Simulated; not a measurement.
The gradient vanishes at this geometry of AlH3.

```xyz
4

Al     0.0000     0.0000     0.0000
H      1.5807     0.0000     0.0000
H     -0.7904     1.3690     0.0000
H     -0.7904    -1.3690     0.0000
```
Charge 0, spin multiplicity 1.

Problem. Minimum or saddle, according to frozen-core CCSD(T)/def2-TZVP, restricted?

Solution. Minimum. Harmonic wavenumbers (cm⁻¹): 718, 805, 805, 1954, 1962, 1962.
